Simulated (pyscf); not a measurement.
A first-order saddle from PySCF, ωB97X-D3(BJ)/def2-SVP:

```
Ga
H 1 1.5683
As 1 2.3938 2 122.08
H 3 1.5183 1 93.02 2 142.05
H 3 1.5185 4 94.05 1 92.82
As 1 2.4233 2 117.93 3 -172.99
H 6 1.5162 1 94.02 2 -146.81
H 6 1.8549 7 106.12 1 -72.74
Si 8 1.6620 6 88.81 7 -76.00
H 9 1.5024 8 82.30 6 -116.02
H 9 1.5076 10 104.87 8 72.48
```
Charge 0, spin multiplicity 1.

Surface: singlet, charge 0. Lowest wavenumbers (cm⁻¹): 693i, 17, 53, 103, 109.

Q: Which two sides does it connect, and which bonds change?

A: H₂As–GaH–AsH₂ (SMILES [AsH2][GaH][AsH2]) + SiH₂ (SMILES [SiH2]) [singlet] ⇌ H₃Si–AsH–GaH–AsH₂ (SMILES [SiH3][AsH][GaH][AsH2]), an insertion read from left to right: As–H broken and As–Si, H–Si formed. At ωB97M-D3(BJ)/def2-TZVP it lies -2.5 kcal/mol from the left side and +60.9 kcal/mol from the right (each side as separated species at their lowest minima found). On the reactant side the descent ends in an adduct with a As–Si contact, 14.1 kcal/mol under the separated species and 6.3 kcal/mol under the saddle at ωB97X-D3(BJ)/def2-TZVP. At ωB97M-D3(BJ) the saddle lies under the separated reactants, which points to a path from their complex (located at ωB97X-D3(BJ) alone). What is counted as formed (As–Si) is already present as a longer contact in the reactant adduct; forming that adduct is a step of its own. At ωB97X-D3(BJ)/def2-TZVP the barrier from the zero used here is -7.7 kcal/mol. In H₃Si–AsH–GaH–AsH₂ the SiH₃ group leans towards Ga, which gives a close Ga···Si contact but no dative Si→Ga bond, as this Si has no lone pair. One saddle was located; it need not be the lowest between these sides. Elements up to Kr have no core potential and no relativistic terms here.
